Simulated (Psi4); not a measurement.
# C3H4F2 (SMILES C/C(F)=C\F) at M06-L/6-31G(d) (spherical functions), part 2 of 2

Psi4 1.11. The steps go on from the part before.

## Step 3: The doublet cation: the energy at UM06-L/6-31G(d) (spherical functions)

File job.py:

```python
import psi4

psi4.set_memory(2200000000)
psi4.set_num_threads(1)
psi4.set_output_file('output.dat', False)

geom = psi4.geometry("""
1 2
C     -0.083600    -0.905600    -0.707100
C      0.463600     0.193800     0.110900
F      1.803900     0.306600     0.067200
C     -0.190800     1.061800     0.864700
F     -1.525900     1.018200     0.962800
H     -1.168900    -0.934100    -0.623300
H      0.324300    -1.864700    -0.376800
H      0.189000    -0.770100    -1.757300
H      0.276900     1.847900     1.441900
symmetry c1
no_reorient
no_com
""")

options = {'basis': '6-31G*', 'reference': 'uks', 'puream': True, 'e_convergence': 1e-09, 'd_convergence': 1e-08, 'scf_type': 'pk', 'dft_radial_points': 99, 'dft_spherical_points': 590, 'maxiter': 100}
psi4.set_options(options)

energy_value, wavefunction = psi4.energy('m06-l', molecule=geom, return_wfn=True)
psi4.oeprop(wavefunction, 'QUADRUPOLE', 'LOWDIN_CHARGES', 'MULLIKEN_CHARGES', title='M06-L')
print(f'm06-l energy: {energy_value:.10f} Eh')
```

On the command line:

```console
$ python job.py
```

output.dat:

```text
Psi4 1.11 release

   => Loading Basis Set <=

    Name: 6-31G*
    Role: ORBITAL
    Keyword: BASIS

         ---------------------------------------------------------
                                   SCF
                              UKS Reference
                        1 Threads,   2098 MiB Core
         ---------------------------------------------------------

  ==> Geometry <==

    Molecular point group: c1
    Full point group: C1

    Geometry (in Angstrom), charge = 1, multiplicity = 2:

       Center              X                  Y                   Z               Mass
    ------------   -----------------  -----------------  -----------------  -----------------
         C           -0.083600000000    -0.905600000000    -0.707100000000    12.000000000000
         C            0.463600000000     0.193800000000     0.110900000000    12.000000000000
         F            1.803900000000     0.306600000000     0.067200000000    18.998403162730
         C           -0.190800000000     1.061800000000     0.864700000000    12.000000000000
         F           -1.525900000000     1.018200000000     0.962800000000    18.998403162730
         H           -1.168900000000    -0.934100000000    -0.623300000000     1.007825032230
         H            0.324300000000    -1.864700000000    -0.376800000000     1.007825032230
         H            0.189000000000    -0.770100000000    -1.757300000000     1.007825032230
         H            0.276900000000     1.847900000000     1.441900000000     1.007825032230

  Running in c1 symmetry.

  Rotational constants: A =      0.24107  B =      0.12516  C =      0.08368 [cm^-1]
  Rotational constants: A =   7227.19644  B =   3752.30756  C =   2508.52220 [MHz]
  Nuclear repulsion =  172.975178843140867

  Charge       = 1
  Multiplicity = 2
  Electrons    = 39
  Nalpha       = 20
  Nbeta        = 19

  ==> Algorithm <==

  SCF Algorithm Type is PK.
  DIIS enabled.
  MOM disabled.
  Fractional occupation disabled.
  Guess Type is SAD.
  Energy threshold   = 1.00e-09
  Density threshold  = 1.00e-08
  Integral threshold = 1.00e-12

  ==> Primary Basis <==

  Basis Set: 6-31G*
    Blend: 6-31G*
    Number of shells: 38
    Number of basis functions: 78
    Number of Cartesian functions: 83
    Spherical Harmonics?: true
    Max angular momentum: 2

  ==> DFT Potential <==

   => LibXC <=

    Version 7.1.2

   => Composite Functional: M06-L <=

    M06-L Meta-GGA XC Functional

    Deriv               =              1
    GGA                 =           TRUE
    Meta                =           TRUE

    Exchange Hybrid     =          FALSE
    MP2 Hybrid          =          FALSE

   => Exchange Functionals <=

    1.0000   XC_MGGA_X_M06_L

   => Correlation Functionals <=

    1.0000   XC_MGGA_C_M06_L

   => LibXC Density Thresholds  <==

    XC_MGGA_C_M06_L:  1.00E-12
    XC_MGGA_X_M06_L:  1.00E-15

   => Molecular Quadrature <=

    Radial Scheme          =       TREUTLER
    Pruning Scheme         =           NONE
    Nuclear Scheme         =       TREUTLER

    Blocking Scheme        =         OCTREE
    BS radius alpha        =              1
    Pruning alpha          =              1
    Radial Points          =             99
    Spherical Points       =            590
    Total Points           =         494516
    Total Blocks           =           3561
    Max Points             =            256
    Max Functions          =             77
    Weights Tolerance      =       1.00E-15

  ==> Integral Setup <==

  Using in-core PK algorithm.
   Calculation information:
      Number of atoms:                   9
      Number of AO shells:              38
      Number of primitives:             91
      Number of atomic orbitals:        83
      Number of basis functions:        78

      Integral cutoff                 1.00e-12
      Number of threads:                 1

  Performing in-core PK
  Using 9495642 doubles for integral storage.
  We computed 255762 shell quartets total.
  Whereas there are 274911 unique shell quartets.

  ==> DiskJK: Disk-Based J/K Matrices <==

    J tasked:                  Yes
    K tasked:                   No
    wK tasked:                  No
    Memory [MiB]:              282
    Schwarz Cutoff:          1E-12

  Cached 50.0% of DFT collocation blocks in 1.142 [GiB].

  Minimum eigenvalue in the overlap matrix is 3.2521214641E-03.
  Reciprocal condition number of the overlap matrix is 6.7940220957E-04.
    Using symmetric orthogonalization.

  ==> Pre-Iterations <==

  SCF Guess: Superposition of Atomic Densities via on-the-fly atomic UHF (no occupation information).

   -------------------------
    Irrep   Nso     Nmo
   -------------------------
     A         78      78
   -------------------------
    Total      78      78
   -------------------------

  ==> Iterations <==

                        Total Energy        Delta E     RMS |[F,P]|

   @UKS iter SAD:  -315.87266562708987   -3.15873e+02   0.00000e+00
   @UKS iter   1:  -315.85818388607083    1.44817e-02   6.25369e-03 ADIIS/DIIS
   @UKS iter   2:  -315.73794068187351    1.20243e-01   8.20383e-03 ADIIS/DIIS
   @UKS iter   3:  -315.97058741052047   -2.32647e-01   2.05301e-03 ADIIS/DIIS
   @UKS iter   4:  -315.98084608296477   -1.02587e-02   6.62270e-04 ADIIS/DIIS
   @UKS iter   5:  -315.98139847027232   -5.52387e-04   3.95831e-04 ADIIS/DIIS
   @UKS iter   6:  -315.98181652459158   -4.18054e-04   7.15922e-05 DIIS
   @UKS iter   7:  -315.98183142877087   -1.49042e-05   2.78825e-05 DIIS
   @UKS iter   8:  -315.98183267506988   -1.24630e-06   1.94434e-05 DIIS
   @UKS iter   9:  -315.98183369954216   -1.02447e-06   5.86900e-06 DIIS
   @UKS iter  10:  -315.98183377497179   -7.54296e-08   2.51805e-06 DIIS
   @UKS iter  11:  -315.98183379712782   -2.21560e-08   4.44370e-07 DIIS
   @UKS iter  12:  -315.98183379789720   -7.69376e-10   8.20328e-08 DIIS
   @UKS iter  13:  -315.98183379792641   -2.92175e-11   3.22710e-08 DIIS
   @UKS iter  14:  -315.98183379793011   -3.69482e-12   7.48928e-09 DIIS
  Energy and wave function converged.

  ==> Post-Iterations <==

   Electrons on quadrature grid:
      Nalpha   =   20.0000001531 ; deviation = 1.531e-07
      Nbeta    =   19.0000002376 ; deviation = 2.376e-07
      Ntotal   =   39.0000003908 ; deviation = 3.908e-07

   @Spin Contamination Metric:   2.133328138E-03
   @S^2 Expected:                7.500000000E-01
   @S^2 Observed:                7.521333281E-01
   @S   Expected:                5.000000000E-01
   @S   Observed:                5.000000000E-01

    Orbital Energies [Eh]
    ---------------------

    Alpha Occupied:

       1A    -24.824780     2A    -24.813540     3A    -10.463754
       4A    -10.453573     5A    -10.296038     6A     -1.493043
       7A     -1.483299     8A     -1.066006     9A     -0.944929
      10A     -0.831635    11A     -0.782993    12A     -0.758184
      13A     -0.728444    14A     -0.686612    15A     -0.685501
      16A     -0.632281    17A     -0.614325    18A     -0.602760
      19A     -0.587689    20A     -0.520504

    Alpha Virtual:

      21A     -0.298277    22A     -0.209992    23A     -0.111525
      24A     -0.079331    25A     -0.058277    26A     -0.042088
      27A     -0.038889    28A      0.055972    29A      0.123449
      30A      0.251621    31A      0.252368    32A      0.314880
      33A      0.319320    34A      0.342797    35A      0.365395
      36A      0.417334    37A      0.439310    38A      0.509109
      39A      0.571695    40A      0.627446    41A      0.640060
      42A      0.676926    43A      0.734018    44A      0.794834
      45A      0.925416    46A      0.948898    47A      0.952787
      48A      1.027102    49A      1.035229    50A      1.046001
      51A      1.132165    52A      1.151632    53A      1.174325
      54A      1.230014    55A      1.432765    56A      1.439057
      57A      1.487444    58A      1.522667    59A      1.536744
      60A      1.566197    61A      1.664786    62A      1.683109
      63A      1.703666    64A      1.740874    65A      1.766234
      66A      1.868050    67A      1.909549    68A      1.935675
      69A      1.967602    70A      2.007030    71A      2.165053
      72A      2.235332    73A      2.253912    74A      2.307943
      75A      2.611598    76A      2.685193    77A      2.847287
      78A      2.976088

    Beta Occupied:

       1A    -24.819514     2A    -24.809464     3A    -10.459258
       4A    -10.446580     5A    -10.295840     6A     -1.481585
       7A     -1.474431     8A     -1.042184     9A     -0.936154
      10A     -0.823104    11A     -0.775947    12A     -0.750608
      13A     -0.698245    14A     -0.680158    15A     -0.663878
      16A     -0.624797    17A     -0.604825    18A     -0.599190
      19A     -0.583250

    Beta Virtual:

      20A     -0.469690    21A     -0.248190    22A     -0.200869
      23A     -0.101992    24A     -0.076382    25A     -0.055372
      26A     -0.034285    27A     -0.034135    28A      0.060185
      29A      0.131533    30A      0.260058    31A      0.270233
      32A      0.315999    33A      0.319463    34A      0.344635
      35A      0.377874    36A      0.424198    37A      0.441459
      38A      0.511411    39A      0.568171    40A      0.635398
      41A      0.641273    42A      0.681655    43A      0.735106
      44A      0.794072    45A      0.946327    46A      0.953459
      47A      0.972224    48A      1.030611    49A      1.051031
      50A      1.053211    51A      1.135101    52A      1.169717
      53A      1.177490    54A      1.248294    55A      1.444461
      56A      1.448507    57A      1.491475    58A      1.535219
      59A      1.547152    60A      1.573887    61A      1.671485
      62A      1.697116    63A      1.720165    64A      1.761164
      65A      1.780427    66A      1.883110    67A      1.917694
      68A      1.944011    69A      1.976830    70A      2.029286
      71A      2.179653    72A      2.249339    73A      2.281317
      74A      2.343801    75A      2.619870    76A      2.667347
      77A      2.853751    78A      2.991414

    Final Occupation by Irrep:
              A
    DOCC [    19 ]
    SOCC [     1 ]
    NA   [    20 ]
    NB   [    19 ]

  @UKS Final Energy:  -315.98183379793011

   => Energetics <=

    Nuclear Repulsion Energy =            172.9751788431408670
    One-Electron Energy =                -767.2644205425845030
    Two-Electron Energy =                 316.6168040758723237
    DFT Exchange-Correlation Energy =     -38.3093961743587670
    Empirical Dispersion Energy =           0.0000000000000000
    VV10 Nonlocal Energy =                  0.0000000000000000
    Total Energy =                       -315.9818337979301077

  UHF NO Occupations:
  HONO-2 :   18  A 1.9997305
  HONO-1 :   19  A 1.9995972
  HONO-0 :   20  A 1.0000000
  LUNO+0 :   21  A 0.0004028
  LUNO+1 :   22  A 0.0002695
  LUNO+2 :   23  A 0.0001561
  LUNO+3 :   24  A 0.0001063

Computation Completed

Properties will be evaluated at   0.000000,   0.000000,   0.000000 [a0]

Properties computed using the SCF density matrix

 Multipole Moments:

 ------------------------------------------------------------------------------------
     Multipole            Electronic (a.u.)      Nuclear  (a.u.)        Total (a.u.)
 ------------------------------------------------------------------------------------

 L = 1.  Multiply by 2.5417464519 to convert [e a0] to [Debye]
 Dipole X            :         -6.0314127            6.1576726            0.1262599
 Dipole Y            :        -22.7443354           23.2477887            0.5034534
 Dipole Z            :        -17.6830947           18.0761753            0.3930806
 Magnitude           :                                                    0.6510908

 ------------------------------------------------------------------------------------

	total time  =         33 seconds =       0.55 minutes

Properties will be evaluated at   0.000000,   0.000000,   0.000000 [a0]

Properties computed using the M06-L density matrix

 Multipole Moments:

 ------------------------------------------------------------------------------------
     Multipole            Electronic (a.u.)      Nuclear  (a.u.)        Total (a.u.)
 ------------------------------------------------------------------------------------

 L = 1.  Multiply by 2.5417464519 to convert [e a0] to [Debye]
 Dipole X            :         -6.0314127            6.1576726            0.1262599
 Dipole Y            :        -22.7443354           23.2477887            0.5034534
 Dipole Z            :        -17.6830947           18.0761753            0.3930806
 Magnitude           :                                                    0.6510908

 L = 2.  Multiply by 1.3450342976 to convert [e a0^2] to [Debye ang]
 Quadrupole XX       :       -208.7510348          190.6078631          -18.1431717
 Quadrupole XY       :         30.0441908          -29.9051842            0.1390067
 Quadrupole XZ       :         42.2191861          -42.0830927            0.1360934
 Quadrupole YY       :       -122.0171525          108.7195859          -13.2975666
 Quadrupole YZ       :        -81.3267868           84.9586655            3.6318787
 Quadrupole ZZ       :        -92.3001796           77.2818747          -15.0183049
 Traceless XX        :        -67.7282458           65.0714219           -2.6568240
 Traceless YY        :         19.0056365          -16.8168553            2.1887812
 Traceless ZZ        :         48.7226094          -48.2545665            0.4680428

 ------------------------------------------------------------------------------------
  Mulliken Charges: (a.u.)
   Center  Symbol    Alpha    Beta     Spin     Total
       1     C     3.35320  3.35122  0.00198 -0.70442
       2     C     2.86021  2.56900  0.29122  0.57079
       3     F     4.65681  4.55506  0.10175 -0.21187
       4     C     3.09974  2.65161  0.44813  0.24866
       5     F     4.65443  4.52770  0.12674 -0.18213
       6     H     0.35638  0.35862 -0.00224  0.28500
       7     H     0.34998  0.32033  0.02964  0.32969
       8     H     0.34997  0.32039  0.02959  0.32964
       9     H     0.31928  0.34608 -0.02680  0.33464

   Total alpha = 20.00000, Total beta = 19.00000, Total charge =  1.00000

  Lowdin Charges: (a.u.)
   Center  Symbol    Alpha    Beta     Spin     Total
       1     C     3.20133  3.18411  0.01722 -0.38543
       2     C     3.00457  2.73465  0.26991  0.26078
       3     F     4.54378  4.43344  0.11034  0.02277
       4     C     3.11593  2.69237  0.42356  0.19170
       5     F     4.55273  4.41166  0.14108  0.03561
       6     H     0.40143  0.40282 -0.00139  0.19575
       7     H     0.39805  0.37092  0.02713  0.23103
       8     H     0.39804  0.37097  0.02707  0.23099
       9     H     0.38414  0.39906 -0.01492  0.21680

  Total alpha = 20.00000, Total beta = 19.00000, Total charge =  1.00000
```

Standard output:

```text
m06-l energy: -315.9818337979 Eh
```

Wall time 35 s (1 thread of Intel Xeon 6975P-C (Granite Rapids), shared host); peak memory 1.5 GiB.

## Step 4: What came out

What follows sums up all 2 parts.

At M06-L/6-31G* (spherical functions):

```
                                          quantity          value
                      singlet C3H4F2: total energy  -316.32197 Eh
                     singlet C3H4F2: dipole moment         0.61 D
                       singlet C3H4F2: HOMO energy       -5.68 eV
                       singlet C3H4F2: LUMO energy        0.24 eV
                     singlet C3H4F2: HOMO–LUMO gap        5.92 eV
          singlet C3H4F2: largest force on an atom     0.383 eV/Å
                      doublet cation: total energy  -315.98183 Eh
doublet cation: HOMO energy (highest over α and β)      -14.16 eV
 doublet cation: LUMO energy (lowest over α and β)      -12.78 eV
                              doublet cation: ⟨S²⟩          0.752
vertical ionisation energy (to the doublet cation)       9.256 eV
```

The vertical ionisation energy comes to 9.26 eV (893 kJ/mol). The largest force (singlet C3H4F2) is 0.38 eV/Å: the shape isn't a stationary point for this species at this level. The negative HOMO energy of the first species, 5.68 eV, lies 3.58 eV below that difference. Mulliken charges (singlet C3H4F2) run from -0.65 on C1 to +0.45 on C2; they depend strongly on the basis.
